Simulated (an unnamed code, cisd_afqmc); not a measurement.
Species: CH, charge 0, doublet. CH (SMILES [CH], doublet).
B3LYP-D3(BJ)/def2-TZVP minimum from the unnamed code:
```
C
H 1 1.1235
```
Charge 0, spin multiplicity 2.

Atomisation energy term by term, kcal/mol (programs: unnamed code, cisd_afqmc). UHF or UKS for unpaired electrons; spin-orbit terms are left out. Correlated methods leave the cores frozen. Rows without X2C or -DK are non-relativistic. AFQMC/CISD: phaseless, guided by CISD from CCSD amplitudes; bars are statistical, one sigma. Outlying blocks are dropped, and bars are widened where a walk drifts. Over all cases where full CI ran beside it in this data, AFQMC minus full CI had a median of +0.1 mEh and passed +0.4 mEh in a tenth of the cases. CBS(X,Y): correlation extrapolated as X^-3, Hartree-Fock from the larger set (Q,5: extrapolated as (X+1)exp(-9√X)). A bracket is a step between two methods taken in the basis named. '+ core + X2C': CCSD(T) terms for core correlation (cc-pwCVTZ) and scalar relativity (cc-pVTZ-DK). Full CI freezes restricted core orbitals, also for open shells; the composite that ends in it estimates full CI at the basis-set limit. Where a partner has so few electrons that a lower coupled-cluster level is exact, that level stands in. The UHF reference of CH ([CH], doublet) is spin-contaminated (<S^2> up to 0.35 over the pure value in the sets run).

```
term                                                basis  kcal/mol
-----------------------  --------------------------------  --------
Hartree-Fock                         CBS(cc-pVQZ,cc-pV5Z)     59.01
CCSD correlation                     CBS(cc-pVQZ,cc-pV5Z)     23.69
(T)                                  CBS(cc-pVQZ,cc-pV5Z)      0.99
CCSDT(Q) - CCSD(T)                                cc-pV5Z      0.35
FCI - CCSDT(Q)                                    cc-pVTZ      0.01
core correlation                                cc-pwCVTZ      0.15
scalar relativity                         X2C, cc-pVTZ-DK     -0.04
minus zero-point energy  B3LYP-D3(BJ)/def2-TZVP, harmonic     -4.04
sum: D0                                                        80.1
```

The step beyond CCSD(T) by other levels: FCI in cc-pVDZ 0.36; CCSDTQ in cc-pVDZ 0.33; AFQMC/CISD in cc-pVDZ -0.06 ± 0.09; CCSDT(Q) in cc-pVDZ 0.33; FCI in cc-pVTZ 0.36; CCSDTQ in cc-pVTZ 0.35; AFQMC/CISD in cc-pVTZ -0.03 ± 0.06; CCSDT(Q) in cc-pVTZ 0.35; AFQMC/CISD in cc-pVQZ -0.02 ± 0.08; CCSDT(Q) in cc-pVQZ 0.35 kcal/mol.
